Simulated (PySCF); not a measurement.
# NO+ (nitrosonium): levels of theory compared

Aim: a comparison of 6 runs (HF/STO-3G, CAM-B3LYP/aug-cc-pVTZ, M06-2X/aug-cc-pVTZ, PBE/aug-cc-pVTZ, TPSS/aug-cc-pVTZ, SCS-MP2/aug-cc-pVTZ) of NO+ (nitrosonium). The job is set up through a Python script.

The results are computed with PySCF 2.14.0.

2 further runs of the same task are left out: 2 set aside as unsound or not needed. Runs told in other sessions of the task aren't counted.

### Step 1. Starting point

The species is NO+ (2 atoms), meant as a singlet with charge +1. SMILES: `N#[O+]`. The N1–O2 distance was set to 1.223 Å, away from the relaxed value.

Bond lengths: N1–O2 1.223 Å.

### Step 2. A single-point energy at HF/STO-3G (run 1)

job.py reads:

```python
from pyscf import gto

system = gto.M(
    atom='''
N      0.000000     0.000000    -0.301374
O      0.000000     0.000000     2.009195
''',
    verbose=4,
    spin=0,
    charge=1,
    basis='sto-3g',
    unit='bohr',
    max_memory=1860,
)

hf = system.RHF()
hf.conv_tol = 1e-10
hf.kernel()
if not hf.converged:
    hf = hf.newton().run(hf.mo_coeff, hf.mo_occ)

e_tot = hf.e_tot
print('E = %.10f Eh' % e_tot)
```

Started as:

```
$ OMP_NUM_THREADS=1 python job.py
```

Output:

```text
PySCF version 2.14.0

[INPUT] num. atoms = 2
[INPUT] num. electrons = 14
[INPUT] charge = 1
[INPUT] spin (= nelec alpha-beta = 2S) = 0
[INPUT] symmetry False subgroup None
[INPUT] Mole.unit = bohr
[INPUT] Symbol           X                Y                Z      unit          X                Y                Z       unit  Magmom
[INPUT]  1 N      0.000000000000   0.000000000000  -0.159480252764 AA    0.000000000000   0.000000000000  -0.301374000000 Bohr   0.0
[INPUT]  2 O      0.000000000000   0.000000000000   1.063220206294 AA    0.000000000000   0.000000000000   2.009195000000 Bohr   0.0

nuclear repulsion = 24.2364543106049
number of shells = 6
number of NR pGTOs = 30
number of NR cGTOs = 10
basis = sto-3g
ecp = {}

******** <class 'pyscf.scf.hf.RHF'> ********
method = RHF
initial guess = minao
damping factor = 0
level_shift factor = 0
DIIS = <class 'pyscf.scf.diis.CDIIS'>
diis_start_cycle = 1
diis_space = 8
diis_damp = 0
SCF conv_tol = 1e-10
SCF conv_tol_grad = None
SCF max_cycles = 50
direct_scf = True
direct_scf_tol = 1e-13
Set gradient conv threshold to 1e-05
Initial guess from minao.
init E= -127.406133717095
  HOMO = -0.423352499256547  LUMO = 0.0118127743850307  gap/eV = 11.84145
cycle= 1 E= -127.122447622833  delta_E= 0.284  |g|= 0.479  |ddm|= 2.22
  HOMO = -1.01593700364666  LUMO = -0.348511533066844  gap/eV = 18.16157
cycle= 2 E= -127.059129435485  delta_E= 0.0633  |g|= 0.737  |ddm|= 0.97
  HOMO = -1.05034651609335  LUMO = -0.344963835730493  gap/eV = 19.19444
cycle= 3 E= -127.183185131554  delta_E= -0.124  |g|= 0.0171  |ddm|= 0.546
  HOMO = -1.05419694126188  LUMO = -0.339055716229003  gap/eV = 19.45998
cycle= 4 E= -127.183269843369  delta_E= -8.47e-05  |g|= 0.00216  |ddm|= 0.0265
  HOMO = -1.05277964013948  LUMO = -0.33968530542613  gap/eV = 19.40429
cycle= 5 E= -127.183271201589  delta_E= -1.36e-06  |g|= 0.000196  |ddm|= 0.00331
  HOMO = -1.05283739934602  LUMO = -0.339621811920953  gap/eV = 19.40758
cycle= 6 E= -127.183271219318  delta_E= -1.77e-08  |g|= 9.34e-05  |ddm|= 0.000364
  HOMO = -1.05280325065269  LUMO = -0.339648788178058  gap/eV = 19.40592
cycle= 7 E= -127.183271222833  delta_E= -3.52e-09  |g|= 1.38e-05  |ddm|= 0.00022
  HOMO = -1.05281152699564  LUMO = -0.339642624795366  gap/eV = 19.40631
cycle= 8 E= -127.183271222879  delta_E= -4.6e-11  |g|= 3.5e-07  |ddm|= 1.29e-05
  HOMO = -1.05281144526994  LUMO = -0.339642744571897  gap/eV = 19.40631
Extra cycle  E= -127.183271222879  delta_E=    0  |g|= 4.92e-07  |ddm|= 6.58e-07
converged SCF energy = -127.183271222879
E = -127.1832712229 Eh
```

Wall time 1 s (1 thread of Arm Neoverse N1, shared host); peak memory 0.12 GiB.

### Step 3. The energy at CAM-B3LYP/aug-cc-pVTZ (run 2)

calc.py reads:

```python
from pyscf import gto, dft

mol = gto.Mole()
mol.atom = '''
N      0.000000     0.000000    -0.301374
O      0.000000     0.000000     2.009195
'''
mol.basis = 'aug-cc-pvtz'
mol.unit = 'bohr'
mol.verbose = 3
mol.max_memory = 1860
mol.charge = 1
mol.build()

ks = dft.RKS(mol, xc='cam-b3lyp')
ks.conv_tol = 1e-10
ks.grids.level = 5
ks.kernel()
if not ks.converged:
    ks = ks.newton().run(ks.mo_coeff, ks.mo_occ)

etot = ks.e_tot
print(f'total energy: {etot:.8f} hartree')
```

Started as:

```
$ OMP_NUM_THREADS=1 python calc.py
```

Output:

```text
converged SCF energy = -129.481065879691
total energy: -129.48106588 hartree
```

Wall time 13 s (1 thread of Arm Neoverse N1, shared host); peak memory 0.42 GiB.

Runs 3 to 4 aren't shown in full; the table further down has their settings and results.

### Step 4. The energy at TPSS/aug-cc-pVTZ (run 5)

input.py reads:

```python
from pyscf import gto, dft

system = gto.Mole()
system.atom = 'N 0.000000 0.000000 -0.159480; O 0.000000 0.000000 1.063220'
system.verbose = 3
system.charge = 1
system.basis = 'aug-cc-pvtz'
system.max_memory = 1860
system.build()

calc0 = dft.RKS(system, xc='tpss')
calc0.conv_tol = 1e-10
calc0.grids.level = 5
calc0.kernel()
if not calc0.converged:
    calc0 = calc0.newton().run(calc0.mo_coeff, calc0.mo_occ)

energy = calc0.e_tot
print('E(%s) = %.9f' % ('TPSS', energy))
```

Started as:

```
$ OMP_NUM_THREADS=1 python input.py
```

Output:

```text
converged SCF energy = -129.565769582608
E(TPSS) = -129.565769583
```

Wall time 17 s (1 thread of Arm Neoverse N1, shared host); peak memory 0.47 GiB.

### Step 5. A single-point energy at SCS-MP2/aug-cc-pVTZ (run 6)

run.py reads:

```python
from pyscf import gto, mp

molecule = gto.M(
    atom='''
N      0.000000     0.000000    -0.301374
O      0.000000     0.000000     2.009195
''',
    spin=0,
    charge=1,
    unit='bohr',
    verbose=4,
    basis='aug-cc-pvtz',
    max_memory=1860,
)

mf = molecule.RHF()
mf.conv_tol = 1e-10
mf.kernel()
if not mf.converged:
    mf = mf.newton().run(mf.mo_coeff, mf.mo_occ)

pt = mp.MP2(mf, frozen=2).run()
e_tot = mf.e_tot + 1.2 * pt.e_corr_os + pt.e_corr_ss / 3
print('E(%s) = %.9f' % ('SCS-MP2', e_tot))
```

Started as:

```
$ OMP_NUM_THREADS=1 python run.py
```

Output:

```text
PySCF version 2.14.0

[INPUT] num. atoms = 2
[INPUT] num. electrons = 14
[INPUT] charge = 1
[INPUT] spin (= nelec alpha-beta = 2S) = 0
[INPUT] symmetry False subgroup None
[INPUT] Mole.unit = bohr
[INPUT] Symbol           X                Y                Z      unit          X                Y                Z       unit  Magmom
[INPUT]  1 N      0.000000000000   0.000000000000  -0.159480252764 AA    0.000000000000   0.000000000000  -0.301374000000 Bohr   0.0
[INPUT]  2 O      0.000000000000   0.000000000000   1.063220206294 AA    0.000000000000   0.000000000000   2.009195000000 Bohr   0.0

nuclear repulsion = 24.2364543106049
number of shells = 26
number of NR pGTOs = 116
number of NR cGTOs = 92
basis = aug-cc-pvtz
ecp = {}

******** <class 'pyscf.scf.hf.RHF'> ********
method = RHF
initial guess = minao
damping factor = 0
level_shift factor = 0
DIIS = <class 'pyscf.scf.diis.CDIIS'>
diis_start_cycle = 1
diis_space = 8
diis_damp = 0
SCF conv_tol = 1e-10
SCF conv_tol_grad = None
SCF max_cycles = 50
direct_scf = True
direct_scf_tol = 1e-13
Set gradient conv threshold to 1e-05
[... 1 set-up line as earlier in the session ...]
init E= -129.112539605453
  HOMO = -0.477015036085177  LUMO = -0.0732890830471666  gap/eV = 10.98594
cycle= 1 E= -128.69528705526  delta_E= 0.417  |g|= 0.859  |ddm|= 1.15
  HOMO = -1.1328168438984  LUMO = -0.500270684192304  gap/eV = 17.21246
cycle= 2 E= -128.708144475839  delta_E= -0.0129  |g|= 0.978  |ddm|= 0.738
  HOMO = -1.11835180848031  LUMO = -0.414591110050017  gap/eV = 19.15030
cycle= 3 E= -128.864228268356  delta_E= -0.156  |g|= 0.212  |ddm|= 0.408
  HOMO = -1.05809271940414  LUMO = -0.361377991649954  gap/eV = 18.95857
cycle= 4 E= -128.871100633897  delta_E= -0.00687  |g|= 0.0189  |ddm|= 0.0788
  HOMO = -1.05637654273198  LUMO = -0.353621863796556  gap/eV = 19.12293
cycle= 5 E= -128.871240129122  delta_E= -0.000139  |g|= 0.00504  |ddm|= 0.0189
  HOMO = -1.05638586239313  LUMO = -0.354107126416707  gap/eV = 19.10998
cycle= 6 E= -128.871248249139  delta_E= -8.12e-06  |g|= 0.00128  |ddm|= 0.00437
  HOMO = -1.05655305309858  LUMO = -0.354262382893972  gap/eV = 19.11030
cycle= 7 E= -128.871248870074  delta_E= -6.21e-07  |g|= 0.000544  |ddm|= 0.00134
  HOMO = -1.05656455045893  LUMO = -0.354246798566804  gap/eV = 19.11104
cycle= 8 E= -128.871249030676  delta_E= -1.61e-07  |g|= 0.000131  |ddm|= 0.000754
  HOMO = -1.05655141551155  LUMO = -0.354257116201248  gap/eV = 19.11040
cycle= 9 E= -128.871249038707  delta_E= -8.03e-09  |g|= 3.89e-06  |ddm|= 0.000183
  HOMO = -1.05655208035405  LUMO = -0.354256019921023  gap/eV = 19.11045
cycle= 10 E= -128.871249038713  delta_E= -5.46e-12  |g|= 4.26e-07  |ddm|= 8.45e-06
  HOMO = -1.05655195935457  LUMO = -0.354256003111743  gap/eV = 19.11045
Extra cycle  E= -128.871249038713  delta_E= -6.25e-13  |g|= 2.56e-07  |ddm|= 4.11e-07
converged SCF energy = -128.871249038713

******** <class 'pyscf.mp.mp2.RMP2'> ********
nocc = 5, nmo = 90
frozen orbitals 2
E(RMP2) = -129.346561308549  E_corr = -0.475312269835696
E(SCS-RMP2) = -129.332430850773  E_corr = -0.461181812059772
E_corr(same-spin) = -0.125991821241995
E_corr(oppo-spin) = -0.3493204485937
E(SCS-MP2) = -129.332430851
```

Run time: 2.4 s. Hardware: 1 thread of Arm Neoverse N1, shared host; peak memory 0.2 GiB.

### Step 6. The series

| run | level | integration grid | frozen core orbitals | energy (Eh) | HOMO energy (eV) | LUMO energy (eV) | HOMO–LUMO gap (eV) | wall time |
| --- | --- | --- | --- | --- | --- | --- | --- | --- |
| 1 | HF/STO-3G | – | – | -127.183271 | -28.65 | -9.24 | 19.41 | 1 s |
| 2 | CAM-B3LYP/aug-cc-pVTZ | 5 | – | -129.481066 | -26.54 | -13.41 | 13.13 | 13 s |
| 3 | M06-2X/aug-cc-pVTZ | 5 | – | -129.478679 | -26.66 | -13.22 | 13.45 | 17 s |
| 4 | PBE/aug-cc-pVTZ | 5 | – | -129.418533 | -22.85 | -16.07 | 6.79 | 8.7 s |
| 5 | TPSS/aug-cc-pVTZ | 5 | – | -129.565770 | -23.07 | -15.96 | 7.11 | 17 s |
| 6 | SCS-MP2/aug-cc-pVTZ | – | 2 | -129.332431 | -28.75 | -9.64 | 19.11 | 2.4 s |

### Step 7. Summary of results

```
                                          quantity          value
                               run 6: total energy  -129.33243 Eh
        run 6: HOMO energy (Hartree–Fock orbitals)      -28.75 eV
        run 6: LUMO energy (Hartree–Fock orbitals)       -9.64 eV
      run 6: HOMO–LUMO gap (Hartree–Fock orbitals)       19.11 eV
run 6: correlation energy (2 core orbitals frozen)     -461.2 mEh
```

In words: Over runs 1, 2, 3, 4, 5 the HOMO–LUMO gap runs from 6.79 eV (PBE/aug-cc-pVTZ) to 19.41 eV (HF/STO-3G). The two ends differ in method and basis. Totals of different functionals can't be ranked against each other. In run 1 the basis is minimal, so the values are rough. All runs together took 59 s, the longest 17 s.
